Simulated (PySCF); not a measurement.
**One shape, several levels: CH4S (methanethiol)**

We compute a comparison of 5 runs (HF/STO-3G, HF/def2-SVP, B3LYP/6-31G*, B3LYP/6-311G**, wB97X/6-311+G**) of CH4S (methanethiol). 

The results are computed with PySCF 2.14.0.

## 1. Starting point

The species is CH4S (6 atoms), meant as a singlet with charge 0. SMILES: `CS`. Geometry: relaxed at GFN2-xTB.

Bond lengths: C1–S2 1.821 Å, C1–H3 1.086 Å, C1–H4 1.085 Å, C1–H5 1.086 Å, S2–H6 1.331 Å. Angles: C1–S2–H6 96.2°, S2–C1–H3 109.7°, S2–C1–H4 106.4°, S2–C1–H5 109.7°, H3–C1–H4 110.0°, H3–C1–H5 111.0°, H4–C1–H5 110.0°.

## 2. Energy and gradient at HF/STO-3G (run 1)

run.py reads:

```python
import pyscf.grad
from pyscf import gto

system = gto.M(
    atom='''
C       -0.147600      -0.292240      -0.383640
S        0.566370       0.045410       1.257020
H       -1.177690       0.050770      -0.412920
H       -0.111630      -1.368700      -0.517730
H        0.446400       0.196670      -1.149940
H        0.424140       1.368100       1.207200
''',
    max_memory=1860,
    charge=0,
    verbose=3,
    basis='sto-3g',
)

mf = system.RHF()
mf.conv_tol = 1e-10
mf.kernel()
if not mf.converged:
    mf = mf.newton().run(mf.mo_coeff, mf.mo_occ)

e_tot = mf.e_tot
print('Final energy', e_tot)
grad = mf.Gradients().kernel()
dip = mf.dip_moment()
pop, q = mf.mulliken_pop()
```

Run with:

```
$ OMP_NUM_THREADS=1 python run.py
```

The log of the run:

```text
converged SCF energy = -432.894930243635
Final energy -432.8949302436351
--------------- RHF gradients ---------------
         x                y                z
0 C    -0.0111871532    -0.0060322674    -0.0263046182
1 S     0.0029922499     0.0031259054     0.0072456917
2 H    -0.0001247208     0.0017679013     0.0071173368
3 H     0.0025325975    -0.0016294601     0.0052355521
4 H     0.0050091403     0.0021231565     0.0048592267
5 H     0.0007778862     0.0006447643     0.0018468109
----------------------------------------------
Dipole moment(X, Y, Z, Debye): -0.38953,  0.51639, -0.75547
 ** Mulliken pop  **
pop of  0 C 1s            1.99236
pop of  0 C 2s            1.22820
pop of  0 C 2px           1.01817
pop of  0 C 2py           1.03544
pop of  0 C 2pz           0.99058
pop of  1 S 1s            1.99990
pop of  1 S 2s            1.99641
pop of  1 S 3s            1.84345
pop of  1 S 2px           1.99671
pop of  1 S 2py           1.97974
pop of  1 S 2pz           1.98439
pop of  1 S 3px           1.84066
pop of  1 S 3py           1.02060
pop of  1 S 3pz           1.23079
pop of  2 H 1s            0.93450
pop of  3 H 1s            0.92890
pop of  4 H 1s            0.93446
pop of  5 H 1s            1.04472
 ** Mulliken atomic charges  **
charge of    0C =     -0.26476
charge of    1S =      0.10734
charge of    2H =      0.06550
charge of    3H =      0.07110
charge of    4H =      0.06554
charge of    5H =     -0.04472
```

Run time: 1.9 s. Hardware: 1 thread of Intel Xeon at 2.50GHz (Skylake/Cascade Lake), shared host; peak memory 0.12 GiB.

## 3. Energy and gradient at HF/def2-SVP (run 2)

job.py reads:

```python
import pyscf.grad
from pyscf import gto, scf

system = gto.M(
    atom='''
C       -0.147600      -0.292240      -0.383640
S        0.566370       0.045410       1.257020
H       -1.177690       0.050770      -0.412920
H       -0.111630      -1.368700      -0.517730
H        0.446400       0.196670      -1.149940
H        0.424140       1.368100       1.207200
''',
    verbose=4,
    max_memory=1860,
    basis='def2-svp',
)

calc0 = scf.RHF(system)
calc0.conv_tol = 1e-10
calc0.kernel()
if not calc0.converged:
    calc0 = calc0.newton().run(calc0.mo_coeff, calc0.mo_occ)

energy = calc0.e_tot
print('E(%s) = %.9f' % ('HF', energy))
grad = calc0.Gradients().kernel()
calc0.analyze()
```

Run with:

```
$ OMP_NUM_THREADS=1 python job.py
```

The log of the run:

```text
PySCF version 2.14.0

[... 76 lines left out ...]
Nuclear Repulsion Energy =              56.414482480428930
[... 8 lines left out ...]
MO #3   energy= -8.94420179632175  occ= 2
[... 6 lines left out ...]
MO #10  energy= -0.594263074883849 occ= 2
[... 6 lines left out ...]
MO #17  energy= 0.251739221571792  occ= 0
[... 6 lines left out ...]
MO #24  energy= 0.859754137523697  occ= 0
[... 6 lines left out ...]
MO #31  energy= 1.00852318635177   occ= 0
[... 6 lines left out ...]
MO #38  energy= 1.78263430500764   occ= 0
[... 6 lines left out ...]
MO #45  energy= 2.27611539085254   occ= 0
[... 6 lines left out ...]
MO #52  energy= 3.2656963188941    occ= 0
[... 61 lines left out ...]
Dipole moment(X, Y, Z, Debye): -0.69394,  0.60474, -1.40870
```

It took 4.3 s on 1 thread of Intel Xeon at 2.50GHz (Skylake/Cascade Lake), shared host; peak memory 0.12 GiB.

Runs 3 to 4 aren't shown in full; the table further down has their settings and results.

## 4. Energy and gradient at wB97X/6-311+G(d,p) (run 5)

input.py reads:

```python
import pyscf.grad
from pyscf import gto, dft

mol = gto.Mole()
mol.atom = '''
C     -0.147600    -0.292240    -0.383640
S      0.566370     0.045410     1.257020
H     -1.177690     0.050770    -0.412920
H     -0.111630    -1.368700    -0.517730
H      0.446400     0.196670    -1.149940
H      0.424140     1.368100     1.207200
'''
mol.basis = '6-311+g**'
mol.max_memory = 1860
mol.verbose = 4
mol.charge = 0
mol.build()

ks = dft.RKS(mol)
ks.xc = 'wb97x'
ks.conv_tol = 1e-10
ks.grids.level = 5
ks.kernel()
if not ks.converged:
    ks = ks.newton().run(ks.mo_coeff, ks.mo_occ)

energy = ks.e_tot
print('E = %.10f Eh' % energy)
grad = ks.Gradients().kernel()
ks.analyze()
```

Run with:

```
$ OMP_NUM_THREADS=1 python input.py
```

The log of the run:

```text
PySCF version 2.14.0

[... 90 lines left out ...]
Nuclear Repulsion Energy =              56.414482480428930
[... 11 lines left out ...]
MO #6   energy= -5.9749976203005   occ= 2
[... 9 lines left out ...]
MO #16  energy= 0.103267742683889  occ= 0
[... 9 lines left out ...]
MO #26  energy= 0.318243947931497  occ= 0
[... 9 lines left out ...]
MO #36  energy= 0.708883176473443  occ= 0
[... 9 lines left out ...]
MO #46  energy= 1.54456673194516   occ= 0
[... 9 lines left out ...]
MO #56  energy= 1.98506219021561   occ= 0
[... 9 lines left out ...]
MO #66  energy= 2.73830590870366   occ= 0
[... 9 lines left out ...]
MO #76  energy= 188.939879560982   occ= 0
[... 85 lines left out ...]
Dipole moment(X, Y, Z, Debye): -0.73177,  0.65000, -1.48300
```

Run time: 42 s. Hardware: 1 thread of Intel Xeon at 2.50GHz (Skylake/Cascade Lake), shared host; peak memory 0.74 GiB.

## 5. The series

```csv
run,level,integration grid,energy (Eh),dipole moment (D),HOMO energy (eV),LUMO energy (eV),wall time
1,HF/STO-3G,–,-432.894930,0.99,-7.03,12.42,1.9 s
2,HF/def2-SVP,–,-437.566450,1.68,-9.59,4.41,4.3 s
3,B3LYP/6-31G* (spherical functions),5,-438.694090,1.76,-6.40,0.84,16 s
4,B3LYP/6-311G**,5,-438.742125,1.74,-6.60,0.24,25 s
5,wB97X/6-311+G**,5,-438.704456,1.78,-9.23,1.81,42 s
```

## 6. What came out

```
                       quantity          value
            run 5: total energy  -438.70446 Eh
           run 5: dipole moment         1.78 D
             run 5: HOMO energy       -9.23 eV
             run 5: LUMO energy        1.81 eV
           run 5: HOMO–LUMO gap       11.04 eV
run 5: largest force on an atom     0.508 eV/Å
```

In words: The dipole moment (its size) runs from 0.99 D (HF/STO-3G) to 1.78 D (wB97X/6-311+G**). The two ends differ in method and basis. The HOMO–LUMO gap runs from 6.84 eV (B3LYP/6-311G**) to 19.46 eV (HF/STO-3G). Totals of different functionals can't be ranked against each other. In run 1 the basis is minimal, so the values are rough. All runs together took 89 s, the longest 42 s.
